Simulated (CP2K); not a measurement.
**C2H5B (SMILES BC=C) at AM1**

Aim: the vertical ionisation energy of C2H5B at AM1, from 2 runs. 

The calculation is run with CP2K 2026.2.

3 further runs of the same task are left out: 1 that didn't finish, 2 set aside as unsound or not needed.

**1. The structure to begin with**

The species is C2H5B (8 atoms), meant as a singlet with charge 0. As SMILES, `BC=C`. The shape is that of a PBE0-D4/def2-TZVP optimisation.

Bond lengths: B1–C2 1.534 Å, C2–C3 1.339 Å, B1–H4 1.199 Å, B1–H5 1.197 Å, C2–H6 1.089 Å, C3–H7 1.086 Å, C3–H8 1.087 Å. Angles: B1–C2–C3 120.5°, B1–C2–H6 121.7°, C3–C2–H6 117.7°, C2–B1–H4 118.7°, C2–B1–H5 122.0°, C2–C3–H7 120.6°, C2–C3–H8 123.0°, H4–B1–H5 119.3°, H7–C3–H8 116.4°.

**2. A single-point energy at AM1**

Input file molecule.xyz:

```xyz
8

B     -0.619200     0.876300    -0.693900
C      0.322000     0.273500     0.357500
C      0.459500    -1.054300     0.465500
H     -1.226400     0.135900    -1.414800
H     -0.762800     2.058300    -0.813400
H      0.897400     0.899500     1.037300
H     -0.092700    -1.722500    -0.189400
H      1.114300    -1.523800     1.195500
```

Input file gas.inp:

```
&GLOBAL
   PROJECT_NAME gas
   RUN_TYPE ENERGY
   PRINT_LEVEL MEDIUM
&END GLOBAL
&FORCE_EVAL
   METHOD Quickstep
   &DFT
      CHARGE 0
      MULTIPLICITY 1
      ! Quickstep
      &QS
         METHOD AM1
         EPS_DEFAULT 1.0E-10
         &SE
            &COULOMB
               CUTOFF [angstrom] 50
               RC_RANGE [angstrom] 0
            &END COULOMB
            &EXCHANGE
               CUTOFF [angstrom] 50
               RC_RANGE [angstrom] 0
            &END EXCHANGE
         &END SE
      &END QS
      &POISSON
         PERIODIC NONE
         POISSON_SOLVER ANALYTIC
      &END POISSON
      &SCF
         SCF_GUESS ATOMIC
         EPS_SCF 1.0E-07
         MAX_SCF 100
         ADDED_MOS 8
         &DIAGONALIZATION
            ALGORITHM STANDARD
         &END DIAGONALIZATION
         &MIXING
            METHOD DIRECT_P_MIXING
            ALPHA 0.4
         &END MIXING
      &END SCF
      &PRINT
         &MOMENTS
            PERIODIC F
            REFERENCE COM
            MAX_MOMENT 1
         &END MOMENTS
         &MO ON
            ENERGIES T
            OCCUPATION_NUMBERS T
            NDIGITS 6
            &EACH
               QS_SCF 0
            &END EACH
            ADD_LAST NUMERIC
         &END MO
         &HIRSHFELD OFF
         &END HIRSHFELD
      &END PRINT
   &END DFT
   &SUBSYS
      &CELL
         ABC [angstrom] 14.3 15.8 14.6
         PERIODIC NONE
      &END CELL
      &TOPOLOGY
         COORD_FILE_NAME molecule.xyz
         COORD_FILE_FORMAT XYZ
         &CENTER_COORDINATES
         &END CENTER_COORDINATES
      &END TOPOLOGY
   &END SUBSYS
&END FORCE_EVAL
```

Command:

```sh
$ OMP_NUM_THREADS=1 cp2k.psmp -i gas.inp -o gas.out
```

Output:

```text
CP2K| version string:                                       CP2K version 2026.2
[...]
 GLOBAL| Method name                                                        CP2K
[...]
 GLOBAL| Run type                                                         ENERGY
[...]
                             - Atoms:                                          8
[...]
                             - Spherical basis functions:                     17
[...]
 Number of electrons:                                                         16
[...]
     1 P_Mix/Diag. 0.40E+00    0.0     0.71035789        -9.4239129981 -9.42E+00
[...]
    16 DIIS/Diag.  0.40E-07    0.0     0.00000006       -14.4349681573 -5.68E-14
  *** SCF run converged in    16 steps ***
  Core-core repulsion energy [eV]:                            706.68923889614575
  Core Hamiltonian energy [eV]:                              -579.76285801635288
  Two-electron integral energy [eV]:                        -1039.44368072931366
  Electronic energy [eV]:                                   -1099.48469838100959
  Total energy [eV]:                                         -392.79545948486390
  Atomic reference energy [eV]:                               394.33326075209612
  Heat of formation [kcal/mol]:                                35.46254248865463
[...]
 SE_DIPOLE| Moment [Debye]         -0.37997844       0.66913952      -0.40945435
 SE_DIPOLE| Derivative [a.u.]       0.00000000       0.00000000       0.00000000
 ENERGY| Total FORCE_EVAL ( QS ) energy [hartree]            -14.434968157278188
[...]
```

It took 0.22 s on 1 thread of Arm Neoverse V2, shared host.

**3. The doublet cation at the same level**

molecule.xyz is that of step 2.

Input file run.inp:

```
&GLOBAL
 PROJECT run
 RUN_TYPE ENERGY
 PRINT_LEVEL MEDIUM
&END GLOBAL

&FORCE_EVAL
 METHOD QS
 &DFT
  CHARGE 1
  MULTIPLICITY 2
  SPIN_POLARIZED T
  ! Quickstep
  &QS
   METHOD AM1
   EPS_DEFAULT 1.0E-10
   &SE
    &COULOMB
     CUTOFF [angstrom] 50
     RC_RANGE [angstrom] 0
    &END COULOMB
    &EXCHANGE
     CUTOFF [angstrom] 50
     RC_RANGE [angstrom] 0
    &END EXCHANGE
   &END SE
  &END QS
  &POISSON
   PERIODIC NONE
   POISSON_SOLVER ANALYTIC
  &END POISSON
  ! SCF settings
  &SCF
   SCF_GUESS ATOMIC
   EPS_SCF 1.0E-07
   MAX_SCF 40
   &OT ON
    MINIMIZER CG
    PRECONDITIONER FULL_SINGLE_INVERSE
   &END OT
   &OUTER_SCF
    EPS_SCF 1.0E-07
    MAX_SCF 10
   &END OUTER_SCF
  &END SCF
  &PRINT
   &MOMENTS
    PERIODIC F
    REFERENCE COM
    MAX_MOMENT 1
   &END MOMENTS
   &MO_CUBES
    NLUMO 3
    NHOMO -1
    WRITE_CUBE F
   &END MO_CUBES
   &HIRSHFELD OFF
   &END HIRSHFELD
  &END PRINT
 &END DFT
 ! atoms, cell and kinds
 &SUBSYS
  &CELL
   ABC [angstrom] 14.3 15.8 14.6
   PERIODIC NONE
  &END CELL
  &TOPOLOGY
   COORD_FILE_NAME molecule.xyz
   COORD_FILE_FORMAT XYZ
   &CENTER_COORDINATES
   &END CENTER_COORDINATES
  &END TOPOLOGY
 &END SUBSYS
&END FORCE_EVAL
```

Command:

```sh
$ OMP_NUM_THREADS=1 cp2k.psmp run.inp > run.out
```

Output:

```text
CP2K| version string:                                       CP2K version 2026.2
[...]
 GLOBAL| Method name                                                        CP2K
[...]
 GLOBAL| Run type                                                         ENERGY
[...]
                             - Atoms:                                          8
[...]
                             - Spherical basis functions:                     17
[...]
 Number of electrons:                                                          8
[...]
     1 OT CG       0.80E-01    0.0     0.22498795       -10.7473954215 -1.07E+01
[...]
    23 OT CG       0.96E+00    0.0     0.00000009       -14.0516382903 -1.31E-12
  *** SCF run converged in    23 steps ***
  Core-core repulsion energy [eV]:                            706.68923889614575
  Core Hamiltonian energy [eV]:                              -549.69173563799882
  Two-electron integral energy [eV]:                        -1078.72405317850962
  Electronic energy [eV]:                                   -1089.05376222725363
  Total energy [eV]:                                         -382.36452333110788
  Atomic reference energy [eV]:                               394.33326075209612
  Heat of formation [kcal/mol]:                               276.00566365201604
[...]
 SE_DIPOLE| Moment [Debye]         -1.25821054       1.71799458      -1.37235527
 SE_DIPOLE| Derivative [a.u.]       0.00000000       0.00000000       0.00000000
 *** WARNING in qs_scf_post_se.F:140 :: Printing of MO cube files not ***
 *** implemented for Semi-Empirical method.                           ***
 ENERGY| Total FORCE_EVAL ( QS ) energy [hartree]            -14.051638290309928
[...]
```

Wall time 1.1 s (1 thread of Arm Neoverse V2, shared host).

**4. What came out**

Level: AM1.

| quantity | value |
| --- | --- |
| singlet C2H5B: total energy | -14.43497 Eh |
| singlet C2H5B: dipole moment | 0.87 D |
| singlet C2H5B: HOMO energy | -10.81 eV |
| singlet C2H5B: LUMO energy | 0.40 eV |
| singlet C2H5B: HOMO–LUMO gap | 11.22 eV |
| singlet C2H5B: heat of formation | 35.5 kcal/mol |
| doublet cation: total energy | -14.05164 Eh |
| doublet cation: heat of formation | 276.0 kcal/mol |
| vertical ionisation energy (to the doublet cation) | 10.431 eV |

What this shows: Removing an electron at fixed nuclei costs 10.43 eV (241 kcal/mol).
